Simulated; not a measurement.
`Cc1ccon1` → `[CH2]` (triplet) + `c1cnoc1` at 700 K and 1 bar (formal loss of a carbene).

Program: an electronic-structure code. Geometries: PBE0-D4/def2-TZVP. ΔE: electronic, gas phase. CCSD(T)/CBS adds triple-zeta CCSD(T) − MP2 to the extrapolated MP2 energy (def2 sets, frozen cores). This one scheme is used for every species. Triplets are unrestricted, without spin–orbit coupling.

| species | CCSD(T)/CBS energy (Eh) | H − E (kJ/mol) | S (J/(mol·K)) |
| --- | --- | --- | --- |
| `Cc1ccon1` | -285.03350 | 294.1 | 409.6 |
| `[CH2]` (triplet) | -39.09499 | 70.4 | 226.8 |
| `c1cnoc1` | -245.76509 | 203.0 | 346.1 |

H − E and S are ideal-gas, rigid-rotor, harmonic terms from PBE0-D4/def2-TZVP, with the whole ground term of open shells counted as degenerate. 1 Eh = 2625.50 kJ/mol, R = 8.31446 J/(mol·K).

Q: By hand: ΔE, ΔH, ΔS and ΔG.

A: ΔE = (-39.09499) + (-245.76509) − (-285.03350) = 0.17342 Eh = 455.3 kJ/mol. Δ(H − E) = 70.4 + 203.0 − 294.1 = -20.7, so ΔH = 434.6 kJ/mol. ΔS = 226.8 + 346.1 − 409.6 = 163.3 J/(mol·K). ΔG = 434.6 − 700 × (163.3)/1000 = 320.3 kJ/mol.

Q: By hand: the equilibrium constant, and the temperature at which ΔG would vanish if ΔH and ΔS stayed fixed.

A: log₁₀ K = −ΔG/(RT ln 10) = -23.9. ΔG = 0 at ΔH/ΔS = 2661 K, far beyond where these terms or the molecules hold.

The number of gas molecules changes by +1, which sets the sign of ΔS. A doubt of 5 kJ/mol in ΔE shifts log₁₀ K by 0.4 here. A triplet takes part, so the spin changes. These are equilibria of isolated gas molecules and say nothing of rates. Largest T1 diagnostic: 0.016 (customary marks: 0.02 for closed shells, 0.045 for open ones).

Wall times of runs on species here (3 to 11 atoms): PBE0-D4/def2-TZVP relaxation (3 runs), 2.4 to 25 s each; PBE0-D4/def2-TZVP vibrational analysis (3 runs), 1.9 s to 2.7 min each. They ran on 2 to 4 threads of various AMD EPYC and Arm Neoverse processors. The hosts were shared, and the program was a development build.
